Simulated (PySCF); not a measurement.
The vertical singlet excitations below were computed for one of the candidates. Computed with PySCF, TDDFT B3LYP/def2-SVPD, vertical, gas phase, core orbitals frozen in the response. Geometries: PBE0-D3(BJ)/def2-SVP, one conformer each.

```
state  ν̃ (cm⁻¹)       f  main configurations (H = HOMO, L = LUMO)
   S1      57230   0.028                                 H→L (97%)
   S2      59030  0.0006                               H-1→L (93%)
   S3      59430  0.0037                               H→L+1 (97%)
   S4      61430   0.020                             H-1→L+1 (88%)
   S5      61660  0.0037                               H→L+2 (90%)
   S6      62960  0.0000                               H→L+3 (98%)
```

Problem. Which candidate is it? All have the formula C6H10.
A. `C[C@H]1C=CCC1`
B. `C1CC2(C1)CC2`
C. `C/C=C(\C)C=C`

Solution. B. Its S1, at 7.10 eV, is the highest among the candidates; the nearest of the others has S1 at 6.34 eV. S1 is HOMO→LUMO (97%). Löwdin shares by element: HOMO carbon 67% or more (atoms not listed hold the other 33%); LUMO carbon 41% or more (atoms not listed hold the other 59%). At the same level the other candidates give, for their lowest levels:
- `C=C/C(C)=C/C`: 5.53 eV (f 0.701); 5.80 eV (f 0.005); 6.39 eV (f 0.003); 6.49 eV (f 0.009); 6.64 eV (f 0.003); T1 3.18 eV; HOMO -6.17, LUMO -0.79 eV
- `C[C@H]1C=CCC1`: 6.34 eV (f 0.028); 6.66 eV (f 0.208); 6.97 eV (f 0.019); 7.16 eV (f 0.041); 7.25 eV (f 0.024); T1 4.26 eV; HOMO -6.65, LUMO 0.21 eV
Triplets come from the Tamm–Dancoff approximation.

Without π bonds the low states are Rydberg-like; a valence basis with one diffuse set may place them up to an eV too high.

Time and hardware: 3 timed runs behind this (TDDFT B3LYP/def2-SVPD; inputs of 16 atoms) took 34 to 48 s of wall time each, on one thread of Arm Neoverse V1 or Intel Xeon Platinum 8259CL (where recorded). Some hosts were shared with other jobs, which can slow a run.
